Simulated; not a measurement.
**C4H8 (1-butene): CASSCF(2,2)/6-31G(d,p) (density fitting with def2-universal-jkfit, aug-cc-pVTZ-rifit for correlation, spherical functions)**

Aim: the vertical singlet–triplet gap of C4H8 (1-butene) at CASSCF(2,2)/6-31G** (density fitting with def2-universal-jkfit, aug-cc-pVTZ-rifit for correlation, spherical functions), from 2 runs. 

The results are computed with an electronic-structure code.

### 1 The system as given

C4H8 has 12 atoms, charge 0, and is taken as a singlet. SMILES: `C=CCC`. Geometry: relaxed at PBE0-D4/def2-TZVP.

Bond lengths: C1–C2 1.325 Å, C2–C3 1.492 Å, C3–C4 1.525 Å, C1–H5 1.086 Å, C1–H6 1.084 Å, C2–H7 1.090 Å, C3–H8 1.094 Å, C3–H9 1.097 Å, C4–H10 1.093 Å, C4–H11 1.092 Å, C4–H12 1.092 Å. Some angles: C1–C2–C3 125.3°, C2–C3–C4 112.5°, C1–C2–H7 118.9°, C3–C2–H7 115.8°, C2–C1–H5 121.3°, C2–C1–H6 121.7°, C2–C3–H8 109.5°, C2–C3–H9 109.0°, C4–C3–H8 110.2°, C4–C3–H9 108.9°.

### 2 The energy at CASSCF(2,2)/6-31G(d,p) (density fitting with def2-universal-jkfit, aug-cc-pVTZ-rifit for correlation, spherical functions)

File in.yaml:

```yaml
crystal:
  periodic: [false, false, false]
  atoms:
    - {symbol: C, position_ang: [-0.102800, 1.905000, 0.560800]}
    - {symbol: C, position_ang: [0.327700, 0.889700, -0.174300]}
    - {symbol: C, position_ang: [-0.446000, -0.352500, -0.465500]}
    - {symbol: C, position_ang: [0.258200, -1.608200, 0.036200]}
    - {symbol: H, position_ang: [-1.092900, 1.899200, 1.007100]}
    - {symbol: H, position_ang: [0.512900, 2.778300, 0.742300]}
    - {symbol: H, position_ang: [1.330000, 0.935100, -0.599700]}
    - {symbol: H, position_ang: [-1.442300, -0.274800, -0.019600]}
    - {symbol: H, position_ang: [-0.593000, -0.436900, -1.549400]}
    - {symbol: H, position_ang: [1.253200, -1.704600, -0.406500]}
    - {symbol: H, position_ang: [0.380200, -1.579000, 1.121300]}
    - {symbol: H, position_ang: [-0.308300, -2.506700, -0.218800]}
basis:
  gaussian:
    orbitals: 6-31G_st__st_-spherical.json
    fitting: {mean_field: def2-universal-jkfit, correlation: aug-cc-pVTZ-rifit.json}
scf:
  lower_state_search: "off"
accuracy: high
correlation:
  active_space: {window: {electrons: 2, orbitals: 2}}
  electrons: all
```

The basis set 6-31G** is read from a file made from the Basis Set Exchange's data (not shown).

Launch:

```sh
$ dft run in.yaml --threads 1 --pin off --max-ram 2610MiB --events-out events.jsonl --progress --plain --runs-dir runs
```

What it wrote:

```text
Warning: RAYON_NUM_THREADS=1 ignored (pool sized by the plan → 1); use --threads N
Functional definition: HF
  name "HF"
  exchange = exact_x
  correlation = 0
these checks for a lower state are left out or cut short: stability, starts, cluster_reference, orbital_swaps, neighbouring_geometries, increment
444 factors; integrals over basis functions are off by at most 2.1e-1 eV
mean field evaluation 1: about -4246.1213 eV, gradient 2.6e1 eV
mean field evaluation 2: about -4248.0016 eV, gradient 8.0e0 eV
mean field evaluation 4: about -4248.1998 eV, gradient 3.4e-1 eV
mean field -4248.20022218 eV, -156.1184786317 hartree, gradient 2.5e-8 eV, S^2 0.000000; 0 other end points of the search recorded, 0 dependent functions left out
reference -4248.20022218 eV, -156.1184786317 hartree; 16, 16 occupied and 80, 80 virtual orbitals, 444 factors
state -4248.94856861 eV, -156.1459798558 hartree
Total energy: -4248.94856861 eV, -156.1459798558 hartree
Checks for a lower state left out: stability, starts, cluster_reference, orbital_swaps, neighbouring_geometries, increment
```

Wall time 0.95 s (1 thread of Arm Neoverse V1, shared host); peak memory 0.39 GiB.

### 3 The triplet, same level

Edit in.yaml of step 2 so:

```diff
@@ -19,5 +19,2 @@
     fitting: {mean_field: def2-universal-jkfit, correlation: aug-cc-pVTZ-rifit.json}
-scf:
-  lower_state_search: "off"
-accuracy: high
 correlation:
@@ -25 +22,7 @@
   electrons: all
+scf:
+  lower_state_search: "off"
+magnetization:
+  spin_polarized: false
+  initial_magnetization: 2
+accuracy: high
```

The basis set 6-31G** is read from a file made from the Basis Set Exchange's data (not shown).

Launch:

```sh
$ dft run in.yaml --threads 1 --pin off --max-ram 2610MiB --events-out events.jsonl --progress --plain --runs-dir runs
```

What it wrote:

```text
Warning: RAYON_NUM_THREADS=1 ignored (pool sized by the plan → 1); use --threads N
[... 4 set-up lines as earlier in the session ...]
these checks for a lower state are left out or cut short: stability, starts, cluster_reference, orbital_swaps, neighbouring_geometries, increment
444 factors; integrals over basis functions are off by at most 2.1e-1 eV
mean field evaluation 1: about -4241.7805 eV, gradient 2.5e1 eV
mean field evaluation 2: about -4244.1668 eV, gradient 8.3e0 eV
mean field evaluation 4: about -4244.4380 eV, gradient 3.6e-1 eV
mean field -4244.43877184 eV, -155.9802478812 hartree, gradient 2.2e-8 eV, S^2 2.000000; 0 other end points of the search recorded, 0 dependent functions left out
reference -4244.43877184 eV, -155.9802478812 hartree; 17, 15 occupied and 79, 81 virtual orbitals, 444 factors
state -4244.43877184 eV, -155.9802478812 hartree
Total energy: -4244.43877184 eV, -155.9802478812 hartree
Checks for a lower state left out: stability, starts, cluster_reference, orbital_swaps, neighbouring_geometries, increment
```

It took 0.6 s on 1 thread of Arm Neoverse V1, shared host; peak memory 0.39 GiB.

### 4 Outcome

At CASSCF(2,2)/6-31G** (density fitting with def2-universal-jkfit, aug-cc-pVTZ-rifit for correlation, spherical functions):

```
                                        quantity          value
                           singlet: total energy  -156.14598 Eh
                           triplet: total energy  -155.98025 Eh
vertical energy of the triplet above the singlet       4.510 eV
```

In words: At this shape the triplet lies 4.51 eV (435 kJ/mol) above the singlet.
